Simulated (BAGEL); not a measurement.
**C2HNO2 (SMILES N#COC=O) at HF/6-31G(d) (density fitting with qzvpp-jkfit, spherical functions)**

What is the energy change on altering one bond length of C2HNO2 at HF/6-31G* (density fitting with qzvpp-jkfit, spherical functions)? 

The results are computed with BAGEL 1.2.2.

5 further runs of the same task are left out: 3 that didn't finish, 2 set aside as unsound or not needed.

## (1) The molecule

The species is C2HNO2 (6 atoms), meant as a singlet with charge 0. As SMILES, `N#COC=O`. The shape is that of a PBE0-D4/def2-TZVP optimisation. This is one conformer, not always the lowest.

Bond lengths: N1–C2 1.151 Å, C2–O3 1.297 Å, O3–C4 1.398 Å, C4–O5 1.175 Å, C4–H6 1.094 Å. Angles: N1–C2–O3 176.6°, C2–O3–C4 117.2°, O3–C4–O5 124.4°, O3–C4–H6 106.8°, O5–C4–H6 128.9°.

## (2) The energy at HF/6-31G(d) (density fitting with qzvpp-jkfit, spherical functions)

The input, hf.json:

```json
{ "bagel" : [

{
  "title" : "molecule",
  "basis" : "6-31gs.json",
  "df_basis" : "qzvpp-jkfit",
  "angstrom" : true,
  "geometry" : [
    { "atom" : "N", "xyz" : [       1.545600,      -1.763300,       0.432200 ] },
    { "atom" : "C", "xyz" : [       0.730800,      -0.958500,       0.543500 ] },
    { "atom" : "O", "xyz" : [      -0.194500,      -0.071300,       0.743900 ] },
    { "atom" : "C", "xyz" : [      -0.574200,       0.714000,      -0.348400 ] },
    { "atom" : "O", "xyz" : [      -0.111800,       0.620700,      -1.424900 ] },
    { "atom" : "H", "xyz" : [      -1.353800,       1.394500,       0.007500 ] }
  ]
},

{ "title" : "hf" },

{ "title" : "print", "file" : "orbitals.molden", "orbitals" : true }

]}
```

The basis set 6-31G* is read from a file made from the Basis Set Exchange's data (not shown).

Command:

```bash
BAGEL_NUM_THREADS=1 BAGEL hf.json > hf.out
```

Output:

```text
* using 1 threads per process

  ===============================================================
  ===============================================================

  *** Geometry ***

  { "atom" : "N", "xyz" : [      2.920761,     -3.332154,      0.816740 ] },
  { "atom" : "C", "xyz" : [      1.381012,     -1.811302,      1.027066 ] },
  { "atom" : "O", "xyz" : [     -0.367552,     -0.134737,      1.405767 ] },
  { "atom" : "C", "xyz" : [     -1.085081,      1.349264,     -0.658381 ] },
  { "atom" : "O", "xyz" : [     -0.211271,      1.172953,     -2.692671 ] },
  { "atom" : "H", "xyz" : [     -2.558311,      2.635223,      0.014173 ] },

  Number of auxiliary basis functions:      399

  Since a DF basis is specified, we compute 2- and 3-index integrals:
    o Being stored without compression. Storage requirement is 0.017 GB

  Number of basis functions:       72
  Number of electrons      :       36

    * METHOD: MOLECULE                             0.14

  *** RHF ***

  === Nuclear Repulsion ===
   147.6367292899

      * DIIS with orbital gradients will be used.

  === RHF iteration (6-31gs.json) ===
      0       -280.11252329          0.03000629           0.04
      1       -280.21936493          0.02749834           0.04
      2       -280.44516488          0.00320980           0.04
      3       -280.44930176          0.00168057           0.04
      4       -280.45062386          0.00035596           0.04
      5       -280.45074949          0.00016074           0.04
      6       -280.45076969          0.00008445           0.04
      7       -280.45077438          0.00002676           0.04
      8       -280.45077513          0.00001364           0.04
      9       -280.45077531          0.00000565           0.04
     10       -280.45077534          0.00000337           0.04
     11       -280.45077535          0.00000137           0.04
     12       -280.45077535          0.00000087           0.04
     13       -280.45077535          0.00000042           0.04
     14       -280.45077535          0.00000012           0.04
     15       -280.45077535          0.00000006           0.03
     16       -280.45077535          0.00000002           0.03
     17       -280.45077535          0.00000001           0.03
     18       -280.45077535          0.00000001           0.03
    * SCF iteration converged.

    * Permanent dipole moment:
           (    1.326627,    -1.210423,    -0.459621) a.u.

    * METHOD: HF                                   0.80

    * METHOD: PRINT                                0.01

  ===============================================================
```

Wall time 1.1 s (1 thread of Arm Neoverse V2, shared host); peak memory 0.086 GiB.

## (3) The distorted shape at the same level

The input, input.json:

```json
{ "bagel" : [

{
  "title" : "molecule",
  "basis" : "6-31gs.json",
  "df_basis" : "qzvpp-jkfit",
  "angstrom" : true,
  "geometry" : [
    { "atom" : "N", "xyz" : [    2.523343,   -2.729043,    0.298642 ] },
    { "atom" : "C", "xyz" : [    0.730800,   -0.958500,    0.543500 ] },
    { "atom" : "O", "xyz" : [   -0.194500,   -0.071300,    0.743900 ] },
    { "atom" : "C", "xyz" : [   -0.574200,    0.714000,   -0.348400 ] },
    { "atom" : "O", "xyz" : [   -0.111800,    0.620700,   -1.424900 ] },
    { "atom" : "H", "xyz" : [   -1.353800,    1.394500,    0.007500 ] }
  ]
},
{ "title" : "hf" },
{ "title" : "print", "file" : "orbitals.molden", "orbitals" : true }

]}
```

The basis set 6-31G* is read from a file made from the Basis Set Exchange's data (not shown).

Command:

```bash
BAGEL_NUM_THREADS=1 BAGEL input.json > input.out
```

Output:

```text
* using 1 threads per process

  ===============================================================
  ===============================================================

  *** Geometry ***

  { "atom" : "N", "xyz" : [      4.768427,     -5.157144,      0.564352 ] },
  { "atom" : "C", "xyz" : [      1.381012,     -1.811302,      1.027066 ] },
  { "atom" : "O", "xyz" : [     -0.367552,     -0.134737,      1.405767 ] },
  { "atom" : "C", "xyz" : [     -1.085081,      1.349264,     -0.658381 ] },
  { "atom" : "O", "xyz" : [     -0.211271,      1.172953,     -2.692671 ] },
  { "atom" : "H", "xyz" : [     -2.558311,      2.635223,      0.014173 ] },

  Number of auxiliary basis functions:      399

  Since a DF basis is specified, we compute 2- and 3-index integrals:
    o Being stored without compression. Storage requirement is 0.017 GB

  Number of basis functions:       72
  Number of electrons      :       36

    * METHOD: MOLECULE                             0.14

  *** RHF ***

  === Nuclear Repulsion ===
   128.4987266207

      * DIIS with orbital gradients will be used.

  === RHF iteration (6-31gs.json) ===
      0       -279.42141494          0.03393681           0.04
      1       -276.12977973          0.05394323           0.03
      2       -279.57314862          0.02672165           0.03
      3       -279.77629809          0.01719054           0.03
      4       -279.93024995          0.00717829           0.03
      5       -279.98224477          0.00178124           0.03
      6       -279.98635197          0.00087517           0.03
      7       -279.98782661          0.00064179           0.04
      8       -279.98865898          0.00061023           0.04
      9       -279.98849001          0.00059918           0.04
     10       -279.98509026          0.00092404           0.04
     11       -279.98527766          0.00074817           0.04
     12       -279.98540952          0.00059798           0.04
     13       -279.98562369          0.00013905           0.04
     14       -279.98563627          0.00003447           0.04
     15       -279.98563818          0.00002329           0.04
     16       -279.98563890          0.00002173           0.04
     17       -279.98564176          0.00001968           0.04
     18       -279.98564543          0.00001807           0.04
     19       -279.98564955          0.00001627           0.04
     20       -279.98565499          0.00001615           0.04
     21       -279.98565496          0.00001563           0.04
     22       -279.98565481          0.00001625           0.04
     23       -279.98565451          0.00001450           0.04
     24       -279.98565827          0.00000976           0.04
     25       -279.98566061          0.00000516           0.04
     26       -279.98566115          0.00000400           0.04
     27       -279.98566133          0.00000246           0.04
     28       -279.98566140          0.00000176           0.04
     29       -279.98566144          0.00000057           0.04
     30       -279.98566144          0.00000033           0.03
     31       -279.98566144          0.00000032           0.03
     32       -279.98566144          0.00000033           0.03
     33       -279.98566144          0.00000033           0.03
     34       -279.98566144          0.00000030           0.03
     35       -279.98566144          0.00000030           0.03
     36       -279.98566144          0.00000030           0.03
     37       -279.98566144          0.00000032           0.04
     38       -279.98566144          0.00000029           0.04
     39       -279.98566144          0.00000025           0.04
     40       -279.98566144          0.00000016           0.04
     41       -279.98566144          0.00000014           0.04
     42       -279.98566144          0.00000015           0.04
     43       -279.98566144          0.00000014           0.04
     44       -279.98566144          0.00000014           0.04
     45       -279.98566144          0.00000014           0.04
     46       -279.98566144          0.00000014           0.04
     47       -279.98566144          0.00000016           0.04
     48       -279.98566144          0.00000014           0.04
     49       -279.98566144          0.00000005           0.04
     50       -279.98566144          0.00000004           0.04
     51       -279.98566144          0.00000001           0.04
     52       -279.98566144          0.00000001           0.04
     53       -279.98566144          0.00000001           0.04
    * SCF iteration converged.

    * Permanent dipole moment:
           (    2.758859,    -2.681484,    -0.497498) a.u.

    * METHOD: HF                                   2.06

    * METHOD: PRINT                                0.01

  ===============================================================
```

Wall time 2.4 s (1 thread of Arm Neoverse V2, shared host); peak memory 0.086 GiB.

## (4) Outcome

Level: HF/6-31G* (density fitting with qzvpp-jkfit, spherical functions).

| quantity | value |
| --- | --- |
| first shape: total energy | -280.45078 Eh |
| first shape: dipole moment | 4.71 D |
| first shape: HOMO energy | -12.66 eV |
| first shape: LUMO energy | 3.18 eV |
| first shape: HOMO–LUMO gap | 15.83 eV |
| distorted shape: total energy | -279.98566 Eh |
| distorted shape: dipole moment | 9.86 D |
| distorted shape: HOMO energy | -6.94 eV |
| distorted shape: LUMO energy | -0.60 eV |
| distorted shape: HOMO–LUMO gap | 6.34 eV |
| energy change with the N1–C2 bond stretched from 1.151 to 2.531 Å | 12.656 eV |

In words: One bond (distorted shape) is far stretched, which a spin-restricted single reference describes badly; a broken-symmetry solution may lie lower. With the N1–C2 bond stretched from 1.151 to 2.531 Å the energy rises by 12.66 eV (292 kcal/mol). The first shape isn't relaxed at this level, so the change isn't measured from a minimum. A restricted reference can't describe the breaking bond well at this length.
